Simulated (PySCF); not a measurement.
# [PH4]+ (phosphonium) at PBE/STO-6G

What is the energy change on altering one bond length of [PH4]+ (phosphonium) at PBE/STO-6G? 

Program for the calculation: PySCF 2.14.0.

15 further runs of the same task are left out: 2 that didn't finish, 13 set aside as unsound or not needed.

## 1. The structure to begin with

[PH4]+ has 5 atoms, charge +1, and is taken as a singlet. SMILES: `[PH4+]`. The shape is that of a GFN2-xTB optimisation.

Bond lengths: P1–H2 1.375 Å, P1–H3 1.375 Å, P1–H4 1.375 Å, P1–H5 1.375 Å. Angles: H2–P1–H3 109.5°, H2–P1–H4 109.5°, H2–P1–H5 109.5°, H3–P1–H4 109.5°, H3–P1–H5 109.5°, H4–P1–H5 109.5°.

## 2. A single-point energy at PBE/STO-6G

File run.py:

```python
from pyscf import gto, dft

mol = gto.M(
    atom='''
P     -0.000020     0.000000     0.000050
H      1.357460    -0.061330     0.210450
H     -0.617320    -1.016050     0.691010
H     -0.261860    -0.133750    -1.343340
H     -0.478250     1.211140     0.441830
''',
    verbose=3,
    charge=1,
    spin=0,
    max_memory=1860,
    basis='sto-6g',
)

mf = dft.RKS(mol, xc='pbe')
mf.conv_tol = 1e-10
mf.grids.level = 5
mf.kernel()
if not mf.converged:
    mf = mf.newton().run(mf.mo_coeff, mf.mo_occ)

etot = mf.e_tot
print('E = %.10f Eh' % etot)
```

Launch:

```
$ OMP_NUM_THREADS=1 python run.py
```

Log:

```text
converged SCF energy = -342.118809107578
E = -342.1188091076 Eh
```

Wall time 1.7 s (1 thread of Arm Neoverse V1, shared host); peak memory 0.2 GiB.

## 3. The distorted shape at the same level

File job.py:

```python
from pyscf import gto, dft

mol = gto.Mole()
mol.atom = '''
P        0.052343       0.026747       0.268701
H        1.409823      -0.034583       0.479101
H       -0.564957      -0.989303       0.959661
H       -0.261860      -0.133750      -1.343340
H       -0.425887       1.237887       0.710481
'''
mol.spin = 0
mol.basis = 'sto-6g'
mol.max_memory = 1860
mol.charge = 1
mol.verbose = 3
mol.build()

mf = dft.RKS(mol)
mf.xc = 'pbe'
mf.conv_tol = 1e-10
mf.grids.level = 5
mf.kernel()
if not mf.converged:
    mf = mf.newton().run(mf.mo_coeff, mf.mo_occ)

energy = mf.e_tot
print('E = %.10f Eh' % energy)
```

Launch:

```
$ OMP_NUM_THREADS=1 python job.py
```

Log:

```text
converged SCF energy = -342.098548422534
E = -342.0985484225 Eh
```

Wall time 1.8 s (1 thread of Arm Neoverse V1, shared host); peak memory 0.2 GiB.

## 4. Outcome

At PBE/STO-6G:

| quantity | value |
| --- | --- |
| first shape: total energy | -342.11881 Eh |
| first shape: HOMO energy | -17.93 eV |
| first shape: LUMO energy | -2.42 eV |
| first shape: HOMO–LUMO gap | 15.51 eV |
| distorted shape: total energy | -342.09855 Eh |
| distorted shape: HOMO energy | -16.43 eV |
| distorted shape: LUMO energy | -5.53 eV |
| distorted shape: HOMO–LUMO gap | 10.89 eV |
| energy change with the P1–H4 bond stretched from 1.375 to 1.650 Å | 0.551 eV |

**Reading.** With the P1–H4 bond stretched from 1.375 to 1.650 Å the energy rises by 0.55 eV (12.7 kcal/mol). The first shape isn't relaxed at this level, so the change isn't measured from a minimum. The minimal basis adds a large error of its own.
